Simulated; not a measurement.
in.yaml

```yaml
crystal:
  periodic: [false, false, false]
  atoms:
    - {symbol: C, position_ang: [0.639771, 0.000000, 1.299713]}
    - {symbol: Mg, position_ang: [-0.334966, 0.000000, -0.556887]}
    - {symbol: H, position_ang: [0.453646, 0.000000, -2.058971]}
basis:
  gaussian: {orbitals: STO-3G}
magnetization: {spin_polarized: true, initial_magnetization: 1}
correlation: {method: mp2, electrons: all}
```

```sh
$ dft run in.yaml --threads 1 --pin off --events-out ev --progress --plain --max-ram 2393MiB
```

Problem. Roughly how long does this take on 1 thread of Arm Neoverse V2, shared host, and how much host memory?

Solution. 0.39 s wall and 0.15 GiB.

```
156 factors; integrals over basis functions are off by at most 4.4e-4 eV
mean field evaluation 1: about -6388.5937 eV, gradient 9.5e0 eV
mean field evaluation 2: about -6388.7380 eV, gradient 9.6e0 eV
mean field evaluation 4: about -6389.9951 eV, gradient 6.4e-1 eV
mean field evaluation 8: about -6390.0034 eV, gradient 2.0e-1 eV
mean field evaluation 16: about -6390.4559 eV, gradient 4.4e-1 eV
mean field evaluation 32: about -6389.8285 eV, gradient 1.6e-1 eV
mean field evaluation 64: about -6389.9604 eV, gradient 2.5e-6 eV
mean field evaluation 96: about -6390.4663 eV, gradient 3.3e-2 eV
mean field evaluation 128: about -6390.4665 eV, gradient 3.5e-2 eV
mean field evaluation 160: about -6387.8697 eV, gradient 7.9e0 eV
mean field evaluation 192: about -6389.9118 eV, gradient 1.4e0 eV
mean field evaluation 224: about -6389.8003 eV, gradient 3.3e-1 eV
mean field evaluation 256: about -6390.3691 eV, gradient 1.2e0 eV
mean field -6390.46678845 eV, -234.8453228614 hartree, gradient 2.2e-6 eV, S^2 1.486617; 18 other end points of the search recorded, 0 dependent functions left out
reference -6390.46678845 eV, -234.8453228614 hartree; 10, 9 occupied and 5, 6 virtual orbitals, 156 factors
second order -1.28230082 eV of doubles, -0.00000000 eV of singles
Total energy: -6391.74908926 eV, -234.8924465473 hartree
```
